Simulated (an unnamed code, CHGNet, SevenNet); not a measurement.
# How the equilibrium lattice constant a of chalcopyrite AgGaS2 moves with the method

No measured value is used here.

| level (code) | value (Å) |
|---|---|
| CHGNet 0.3.0 (CHGNet) | 5.784 |
| SevenNet-0 (SevenNet) | 5.774 |
| SevenNet-l3i5 (SevenNet) | 5.788 |
| LDA (unnamed code) | 5.576 |
| PBE (unnamed code) | 5.774 |
| PBEsol (unnamed code) | 5.652 |
| r²SCAN (unnamed code) | 5.757 |
| HSE06 (unnamed code) | 5.771 |

Cutoffs and k meshes differ between the levels. The unnamed code's density-functional and Hartree–Fock values are scalar-relativistic unless marked +SOC, with PAW data made under PBE.

Machine-learned potentials (CHGNet 0.3.0, SevenNet-0, SevenNet-l3i5) are trained on DFT data, which may include these solids.

The unnamed code is an electronic-structure program.
